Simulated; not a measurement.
A run for the program: U-CCSD(T)/cc-pVTZ on NH3 (SMILES N), a point of a bond scan (R = 1.115 Å).

Input:
```yaml
crystal:
  periodic: [false, false, false]
  atoms:
    - {symbol: N, position_ang: [0.00036149, -0.00090697, 0.11164536]}
    - {symbol: H, position_ang: [-0.64416302, -0.81102599, -0.30224655]}
    - {symbol: H, position_ang: [-0.38383305, 0.96613361, -0.28865233]}
    - {symbol: H, position_ang: [1.02510412, -0.14785182, -0.30226397]}
basis:
  gaussian:
    orbitals: cc-pVTZ
correlation: {method: ccsd_t, electrons: outside_noble_gas}
scf: {omitted_lower_state_checks: [cluster_reference]}
magnetization: {spin_polarized: true, initial_magnetization: 0}
```

Output:

```
WARN dft: RAYON_NUM_THREADS=1 ignored (pool sized by the plan → 1); use --threads N
Functional definition: HF
these checks for a lower state are left out or cut short: cluster_reference
integrals: 0.07 GiB planned
409 factors; integrals over basis functions are off by at most 1.1e-3 eV
mean field: 0.10 GiB planned
mean field evaluation 1: about -1527.4657 eV, gradient 1.9e1 eV
mean field evaluation 2: about -1527.4660 eV, gradient 1.9e1 eV
mean field evaluation 4: about -1528.9847 eV, gradient 1.1e0 eV
mean field evaluation 8: about -1528.9972 eV, gradient 1.6e-3 eV
mean field -1528.99720070 eV, -56.1896107344 hartree, gradient 2.6e-6 eV, S^2 0.000000; 0 other end points of the search recorded, 0 dependent functions left out
1 core orbitals not correlated
reference -1528.99720070 eV, -56.1896107344 hartree; 4, 4 occupied and 67, 67 virtual orbitals, 409 factors
second order -6.56435882 eV of doubles, -0.00000000 eV of singles
coupled cluster: 0.20 GiB planned
cycle   1  -6.71847349 eV  change   -1.5e-1 eV  update   4.6e-2
cycle   2  -6.88395456 eV  change   -1.7e-1 eV  update   1.5e-2
cycle   3  -6.91338826 eV  change   -2.9e-2 eV  update   5.5e-3
cycle   4  -6.91400563 eV  change   -6.2e-4 eV  update   1.4e-3
cycle   5  -6.91412346 eV  change   -1.2e-4 eV  update   5.4e-4
cycle   6  -6.91414280 eV  change   -1.9e-5 eV  update   2.5e-4
cycle   7  -6.91413004 eV  change    1.3e-5 eV  update   7.2e-5
cycle   8  -6.91412001 eV  change    1.0e-5 eV  update   2.0e-5
cycle   9  -6.91411423 eV  change    5.8e-6 eV  update   4.1e-6
perturbative correction -0.23497144 eV, -0.0086350413 hartree
Total energy: -1536.14628638 eV, -56.4523347872 hartree
Checks for a lower state left out: cluster_reference
```

The run converged.

Cost: around 1.9 core-seconds (rough).
